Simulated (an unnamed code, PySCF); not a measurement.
Species: CH$_{2}$N (charge 0, doublet). It need not be the lowest isomer of its formula. SMILES: [CH2][N]
Geometry: optimised at B3LYP-D3(BJ)/def2-TZVP (unnamed code).

Property: vertical ionisation energy (to the singlet state of charge +1; each state is the SCF solution reached for its spin; the UHF <S^2> is 0.93 for the doublet (pure: 0.75); for the singlet the Hartree-Fock reference is unstable and T1 is 0.039), in eV. Valence correlation only, unless marked. Open shells are spin-unrestricted. No spin-orbit coupling. No relativistic terms. CBS(X,Y): correlation extrapolated as X^-3; Hartree-Fock from the larger set.

```tsv
level	program	vertical ionisation energy (eV)
r2SCAN/def2-TZVPD	unnamed code	10.77
PBE0/def2-TZVPD	unnamed code	10.74
BHLYP/def2-TZVPD	unnamed code	10.75
M06-2X/def2-TZVPD	PySCF	?
wB97M-V/def2-TZVPD	unnamed code	10.48
wB97X-V/def2-TZVPD	unnamed code	?
SCS-MP2/def2-SVPD	unnamed code	10.33
SCS-MP2/def2-TZVPPD	unnamed code	10.35
CCSD/aug-cc-pVDZ	unnamed code	?
CCSD/def2-TZVPPD	unnamed code	?
CCSD(T)/CBS(def2-TZVPPD,def2-QZVPPD)	unnamed code	10.58
```

What belongs in the gaps?


- M06-2X/def2-TZVPD, vertical ionisation energy (eV): 10.65
- wB97X-V/def2-TZVPD, vertical ionisation energy (eV): 10.61
- CCSD/aug-cc-pVDZ, vertical ionisation energy (eV): 10.45
- CCSD/def2-TZVPPD, vertical ionisation energy (eV): 10.54
